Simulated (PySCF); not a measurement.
Unknowns

All values are calculated (PySCF 2.14): PBE0-D3(BJ)/def2-SVP structure, PBE0/pcSseg-1 with gauge-including orbitals, spin–spin couplings from B3LYP/pcJ-1. Non-relativistic Hamiltonian, fast rotation and ring inversion assumed for equivalent nuclei, one conformer, isolated molecule.

Scale: 1H (σref 31.27), 13C (σref 184.41) against TMS (reference shieldings calculated alike). Multiplet labels drop J under 1 Hz and among equivalent protons, and merge close values. Unscaled 3J(H,H) run several per cent high. Vicinal couplings that depend on rotamer populations or ring flexing (ring, CH–CH, X–H and H–F types) are those of the one conformer. One-bond C–F couplings are unscaled and too large by tens of Hz. Shifts are as computed. Against solution values, carbons near 30 ppm lie about +2 ppm off and those near 130 ppm about +5 ppm. Of 1211 compounds with measured shifts, 218 miss one by over three times the rms of a fit or turn the order of signals round; such compounds aren't used in these exercises. For the larger molecules the spin–dipole term is left out of H,H and C,H couplings. OH and NH positions are gas-phase values without hydrogen bonding to other molecules.

(1) C3H5N. 1H NMR (400 MHz, computed): δ 3.32 (d, J = 3.6 Hz, 2H), 2.10 (t, J = 3.6 Hz, 1H), 0.41 (br s, 2H). 13C{1H} NMR (computed): δ 88.5, 76.2, 34.2. What is it?

(2) C4H5FO. 1H NMR (400 MHz, computed): δ 1.37 (m, 1H), 1.10 (m, 2H), 1.03 (m, 2H). 13C{1H} NMR (computed): δ 174.2 (C, d, J = 415.2 Hz), 13.3 (CH2, d, J = 2.3 Hz), 11.9 (CH, d, J = 86.1 Hz). Identify the compound.

Results:

(1) propargylamine. Rings plus π bonds: 2 (no ring in the answer). 3 carbon signals for 3 carbons: no two carbons are equivalent. Carbon types of the structure: 1 × C, 1 × CH, 1 × CH2, leaving 2 H on heteroatoms. δC 88.5: alkyne carbon; sp carbons lie upfield of alkene carbons because the cylindrical π system leaves one tensor component strongly shielded. δC 76.2: terminal alkyne carbon; sp carbons lie upfield of alkene carbons because the cylindrical π system leaves one tensor component strongly shielded. δH 3.32: hydrogen on a propargylic sp3 CH2 bonded to N; its carbon carries N, which withdraws density. δH 0.41: hydrogen on an amine nitrogen; exchangeable; this is the value without hydrogen bonding to other molecules.

(2) `InChI=1S/C4H5FO/c5-4(6)3-1-2-3/h3H,1-2H2`. Rings plus π bonds: 2 (1 ring in the answer). 3 carbon signals for 4 carbons: some carbons are equivalent by symmetry or fast rotation. Carbon types of the structure: 1 × C, 1 × CH, 2 × CH2, which accounts for all hydrogens. δC 174.2: carbonyl carbon. δC 13.3, 11.9: three-membered-ring carbon; carbons of three-membered rings are unusually shielded. δH 1.37, 1.10, 1.03: hydrogen on a three-membered-ring carbon; cyclopropane-type protons are shielded by the ring.

The shifts were computed for this structure.

Wall-clock times with 9 to 11 atoms in the input: PBE0/pcSseg-1 NMR shielding (2 runs), 5 to 10 s each; B3LYP/pcJ-1 indirect spin-spin coupling (2 runs), 17 to 20 s each. They ran on one thread of Intel Xeon 6975P-C (where recorded). This isn't a like-for-like benchmark. Some hosts were shared with other jobs, which can slow a run.
